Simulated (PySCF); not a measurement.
These 5 structures share the formula C3H2FNO. Method used: PBE0-D3(BJ)/def2-SVP geometry optimisation, gas phase in PySCF. One conformer each; no zero-point energy, no entropy. No frequencies were run at this level. Point groups hold within 0.08 Å.

**Question.** Rank from lowest to highest electronic energy at this level (kcal/mol).
A. `FC1=CON=C1`
B. `n1ccoc1F`
C. `FC1=CN=CO1`
D. `Fc1ccon1`
E. `FC1=CC=NO1`

**Answer.** B (0.0), C (3.8), E (26.7), D (26.9), A (33.0).

As drawn, the highest has an N–O linkage, which the lowest lacks. Neighbours under 2.5 kcal/mol apart (Fc1ccno1 and Fc1ccon1) can change places with a better method, another conformer or zero-point energy.

```json
{"SMILES": "Fc1ncco1", "E (Eh)": "-344.69070", "E rel (kcal/mol)": "0.0", "dipole (D)": "2.36", "point group": "Cs", "A, B, C (MHz)": "9735, 3933, 2801"}
{"SMILES": "Fc1cnco1", "E (Eh)": "-344.68459", "E rel (kcal/mol)": "3.8", "dipole (D)": "0.67", "point group": "Cs", "A, B, C (MHz)": "9898, 3764, 2727"}
{"SMILES": "Fc1ccno1", "E (Eh)": "-344.64808", "E rel (kcal/mol)": "26.7", "dipole (D)": "2.70", "point group": "Cs", "A, B, C (MHz)": "9798, 3756, 2715"}
{"SMILES": "Fc1ccon1", "E (Eh)": "-344.64788", "E rel (kcal/mol)": "26.9", "dipole (D)": "3.38", "point group": "Cs", "A, B, C (MHz)": "9713, 3705, 2682"}
{"SMILES": "Fc1cnoc1", "E (Eh)": "-344.63814", "E rel (kcal/mol)": "33.0", "dipole (D)": "1.68", "point group": "Cs", "A, B, C (MHz)": "9685, 3540, 2593"}
```

Run times: 5 timed runs behind this (PBE0-D3(BJ)/def2-SVP geometry optimisation; inputs of 8 atoms) took 20 to 40 s of wall time each (median 22 s), on one thread of Arm Neoverse N1 (where recorded). Some hosts were shared with other jobs.
